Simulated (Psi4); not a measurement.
**C4H6 (1,3-butadiene) at CAM-B3LYP/6-31G(d) (spherical functions)**

Aim: the vertical singlet–triplet gap of C4H6 (1,3-butadiene) at CAM-B3LYP/6-31G* (spherical functions), from 2 runs. 

The results are computed with Psi4 1.11.

**1. Starting point**

C4H6 has 10 atoms, charge 0, and is taken as a singlet. As SMILES, `C=CC=C`. The shape is that of a PBE0-D4/def2-TZVP optimisation. This is one conformer, not always the lowest.

Bond lengths: C1–C2 1.332 Å, C2–C3 1.449 Å, C3–C4 1.332 Å, C1–H5 1.085 Å, C1–H6 1.083 Å, C2–H7 1.088 Å, C3–H8 1.088 Å, C4–H9 1.085 Å, C4–H10 1.083 Å. Some angles: C1–C2–C3 124.1°, C2–C3–C4 124.1°, C1–C2–H7 119.5°, C3–C2–H7 116.4°, C2–C1–H5 121.2°, C2–C1–H6 121.7°, C2–C3–H8 116.4°, C4–C3–H8 119.5°, C3–C4–H9 121.2°, C3–C4–H10 121.7°.

**2. Energy and gradient at CAM-B3LYP/6-31G(d) (spherical functions)**

input.dat reads:

```
memory 1600 MB

molecule system {
  0 1
  C     -1.238700     0.817200    -1.071400
  C     -0.552400     0.453400     0.010700
  C      0.569100    -0.463500    -0.010200
  C      1.255300    -0.827500     1.072000
  H     -0.984700     0.433100    -2.054200
  H     -2.072000     1.506400    -1.011400
  H     -0.830800     0.855200     0.982800
  H      0.847600    -0.865200    -0.982300
  H      1.001000    -0.443600     2.054900
  H      2.088600    -1.516600     1.012000
  units angstrom
  symmetry c1
}

set {
  basis                6-31G*
  puream               true
  e_convergence        1e-09
  d_convergence        1e-08
  scf_type             pk
  dft_radial_points    99
  dft_spherical_points 590
}

e_tot, wfn = gradient("cam-b3lyp", return_wfn=True)
oeprop(wfn, "DIPOLE", "MAYER_INDICES", "MULLIKEN_CHARGES")
print_variables()
```

The run is started by

```console
$ psi4 input.dat output.dat -n 1
```

output.dat:

```text
[...]
  Running in c1 symmetry.
[...]
  Nuclear repulsion =  104.141005028576870
[...]
  Multiplicity = 1
[...]
  Nalpha       = 15
  Nbeta        = 15
[...]
    Number of basis functions: 68
[...]
   @RKS iter   1:  -155.70681458679690   -6.15210e-01   8.08852e-03 DIIS/ADIIS
[...]
   @RKS iter  11:  -155.88374084402079   -4.26326e-13   1.72117e-09 DIIS
[...]
    Orbital Energies [Eh]
    ---------------------
    Doubly Occupied:
       1A    -10.256568     2A    -10.256322     3A    -10.247027
       4A    -10.247014     5A     -0.886023     6A     -0.810123
       7A     -0.676446     8A     -0.623455     9A     -0.532806
      10A     -0.528757    11A     -0.454980    12A     -0.447960
      13A     -0.405429    14A     -0.386515    15A     -0.283380
[...]
  @RKS Final Energy:  -155.88374084402079
   => Energetics <=
    Nuclear Repulsion Energy =            104.1410050285768705
    One-Electron Energy =                -414.2881965428881585
    Two-Electron Energy =                 171.4165896179599997
    DFT Exchange-Correlation Energy =     -17.1531389476694862
    Empirical Dispersion Energy =           0.0000000000000000
    VV10 Nonlocal Energy =                  0.0000000000000000
    Total Energy =                       -155.8837408440207923
[...]
  -Total Gradient:
     Atom            X                  Y                   Z
    ------   -----------------  -----------------  -----------------
       1        0.000152886913    -0.000096211763     0.000063868759
       2        0.004561190895    -0.003805454100    -0.000532499119
       3       -0.004609707580     0.003838047621     0.000443088420
       4       -0.000045221379     0.000016244169    -0.000038541732
       5        0.000153243826     0.000085679606     0.001224987957
       6        0.000991120283    -0.000726728095     0.000468180796
       7        0.000116904304    -0.000238602112    -0.000776321958
       8       -0.000122118577     0.000237528194     0.000783415979
       9       -0.000176495870    -0.000067163432    -0.001168175886
      10       -0.001021803001     0.000756659309    -0.000468002992
[...]
 Multipole Moments:
 ------------------------------------------------------------------------------------
     Multipole            Electronic (a.u.)      Nuclear  (a.u.)        Total (a.u.)
 ------------------------------------------------------------------------------------
 L = 1.  Multiply by 2.5417464519 to convert [e a0] to [Debye]
 Dipole X            :          0.0001871           -0.0002081           -0.0000211
 Dipole Y            :          0.0000583           -0.0000833           -0.0000249
 Dipole Z            :         -0.0001497            0.0001249           -0.0000248
 Magnitude           :                                                    0.0000410
[...]
  Mulliken Charges: (a.u.)
   Center  Symbol    Alpha    Beta     Spin     Total
       1     C     3.17773  3.17773  0.00000 -0.35547
       2     C     3.03106  3.03106  0.00000 -0.06212
       3     C     3.03107  3.03107  0.00000 -0.06215
       4     C     3.17773  3.17773  0.00000 -0.35547
       5     H     0.42896  0.42896  0.00000  0.14208
       6     H     0.42722  0.42722  0.00000  0.14557
       7     H     0.43503  0.43503  0.00000  0.12995
       8     H     0.43502  0.43502  0.00000  0.12995
       9     H     0.42896  0.42896  0.00000  0.14207
      10     H     0.42721  0.42721  0.00000  0.14558
[...]
```

It took 29 s on 1 thread of Intel Xeon Platinum 8259CL at 2.50GHz (Skylake/Cascade Lake), shared host; peak memory 1.2 GiB.

**3. The triplet**

input.inp reads:

```
memory 1.6 GB

molecule m {
  0 3
  C     -1.238700     0.817200    -1.071400
  C     -0.552400     0.453400     0.010700
  C      0.569100    -0.463500    -0.010200
  C      1.255300    -0.827500     1.072000
  H     -0.984700     0.433100    -2.054200
  H     -2.072000     1.506400    -1.011400
  H     -0.830800     0.855200     0.982800
  H      0.847600    -0.865200    -0.982300
  H      1.001000    -0.443600     2.054900
  H      2.088600    -1.516600     1.012000
  units angstrom
  symmetry c1
}

set globals {
  reference uks
  puream true
  e_convergence 1e-09
  d_convergence 1e-08
  scf_type pk
  dft_radial_points 99
  dft_spherical_points 590
  maxiter 200
}

E, wfn = gradient('cam-b3lyp/6-31G*', return_wfn=True)
oeprop(wfn, 'MAYER_INDICES', 'WIBERG_LOWDIN_INDICES', 'QUADRUPOLE', title='CAM-B3LYP')
```

The run is started by

```console
$ psi4 -i input.inp -o input.out -n 1
```

input.out (excerpt; [...] marks lines left out):

```text
[...]
  Running in c1 symmetry.
[...]
  Nuclear repulsion =  104.141005028576870
[...]
  Multiplicity = 3
[...]
  Nalpha       = 16
  Nbeta        = 14
[...]
    Number of basis functions: 68
[...]
   @UKS iter   1:  -155.58241063880496   -4.90806e-01   7.98164e-03 ADIIS/DIIS
[...]
   @UKS iter  15:  -155.75958528255489   -1.11527e-10   6.01886e-09 DIIS
[...]
   @S^2 Observed:                2.005638786E+00
[...]
    Orbital Energies [Eh]
    ---------------------
    Alpha Occupied:
       1A    -10.256630     2A    -10.256335     3A    -10.248164
       4A    -10.248146     5A     -0.898310     6A     -0.832585
       7A     -0.685881     8A     -0.627774     9A     -0.539243
      10A     -0.533854    11A     -0.462724    12A     -0.450797
      13A     -0.419795    14A     -0.403892    15A     -0.340651
      16A     -0.157811
    Alpha Virtual:
      17A      0.108181    18A      0.164889    19A      0.175245
      20A      0.179134    21A      0.228172    22A      0.248211
      23A      0.262672    24A      0.379863    25A      0.389677
[...]
  @UKS Final Energy:  -155.75958528255489
   => Energetics <=
    Nuclear Repulsion Energy =            104.1410050285768705
    One-Electron Energy =                -414.1244301943014534
    Two-Electron Energy =                 171.4054073522859198
    DFT Exchange-Correlation Energy =     -17.1815674691162066
    Empirical Dispersion Energy =           0.0000000000000000
    VV10 Nonlocal Energy =                  0.0000000000000000
    Total Energy =                       -155.7595852825548945
[...]
  -Total Gradient:
     Atom            X                  Y                   Z
    ------   -----------------  -----------------  -----------------
       1        0.060116215411    -0.032385116372     0.091892184725
       2       -0.114984698199     0.078012568999    -0.086600566388
       3        0.114988533681    -0.078037098205     0.086632044531
       4       -0.060070925523     0.032353062981    -0.091983218168
       5        0.000994907492    -0.000700529787     0.000622291143
       6        0.000678295882    -0.000244535309     0.001721672314
       7       -0.000918434031     0.000542872428    -0.001157952130
       8        0.000922155076    -0.000536739869     0.001162736436
       9       -0.001014310576     0.000726112241    -0.000566728057
      10       -0.000711739750     0.000269401989    -0.001722464194
[...]
 Multipole Moments:
[...]
```

It took 58 s on 1 thread of Intel Xeon Platinum 8259CL at 2.50GHz (Skylake/Cascade Lake), shared host; peak memory 1.2 GiB.

**4. Outcome**

Level: CAM-B3LYP/6-31G* (spherical functions).

```
                                        quantity          value
                           singlet: total energy  -155.88374 Eh
                          singlet: dipole moment         0.00 D
                            singlet: HOMO energy       -7.71 eV
                            singlet: LUMO energy        0.82 eV
                          singlet: HOMO–LUMO gap        8.53 eV
               singlet: largest force on an atom     0.309 eV/Å
                           triplet: total energy  -155.75959 Eh
                          triplet: dipole moment         0.00 D
     triplet: HOMO energy (highest over α and β)       -4.29 eV
      triplet: LUMO energy (lowest over α and β)       -2.57 eV
                                   triplet: ⟨S²⟩          2.006
               triplet: largest force on an atom     8.421 eV/Å
vertical energy of the triplet above the singlet       3.378 eV
```

**Reading.** At this shape the triplet lies 3.38 eV (326 kJ/mol) above the singlet. The largest force (singlet) is 0.31 eV/Å: the shape isn't a stationary point for this species at this level.
